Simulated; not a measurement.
Born–Oppenheimer molecular dynamics of C2H7NS (11 atoms, charge 0, multiplicity 1). It starts at the highest image of a converged band. Of that band: A structure lower than the first end lies on the path between it and the top, so the climb from that side starts below the end, which may itself be a saddle point or a shallow side well. Neighbouring images differ by up to 1.8 eV, so the band resolves the path poorly. A vibrational analysis at the climbing image gives one clearly imaginary mode, 1509i cm⁻¹: a first-order saddle point.

Level of theory: RKS CAM-B3LYP-D4/def2-SVP.

- ensemble: NVE (velocity Verlet)
- time step: 0.5 fs
- steps asked: 200
- starting velocities drawn for: 300 K
- seed: 11835

First frame:

```xyz
11
Properties=species:S:1:pos:R:3
C -0.750 1.603 -0.149
N -0.487 0.154 0.376
C 0.760 -0.516 0.034
S 0.890 -2.224 0.633
H -0.771 0.941 1.131
H -1.183 1.568 -1.160
H 0.244 2.071 -0.170
H -1.313 -0.428 0.253
H 1.587 0.038 0.497
H 0.901 -0.468 -1.059
H 0.188 -2.795 -0.367
```

(1) How far do the bonds stretch over the last three quarters of this one trajectory? (Pairs bonded in most of those frames.)

Results:

(1) 
```csv
bond,mean (Å),spread (Å),shortest,longest
C1–N2,1.451,0.032,1.40,1.53
C1–H6,1.138,0.066,1.01,1.27
C1–H7,1.110,0.022,1.05,1.16
N2–C3,1.462,0.068,1.35,1.57
N2–H8,1.018,0.009,1.00,1.04
C3–S4,1.842,0.086,1.69,1.99
C3–H9,1.103,0.016,1.08,1.13
C3–H10,1.109,0.014,1.08,1.13
S4–H11,1.351,0.020,1.32,1.38
```

Mean temperature of the second half: 1514 K. The conserved energy stayed within 4.8 meV per atom of its start (net change -1.7 meV per atom), so there is no drift, though single steps change it by up to 68 meV in the whole system, a sign of fast motions only just resolved. The kinetic energy rose, since the run started high on the potential surface and went downhill. A run of 0.1 ps of so small a system gives no equilibrium averages. The orbitals stay closed-shell, which can raise the energy where a bond breaks towards radicals; this wasn't checked here.

Run time: 5.4 min on 2 threads of Intel(R) Xeon(R) Platinum 8488C (Sapphire Rapids), on a shared host, peak memory 0.24 GiB.
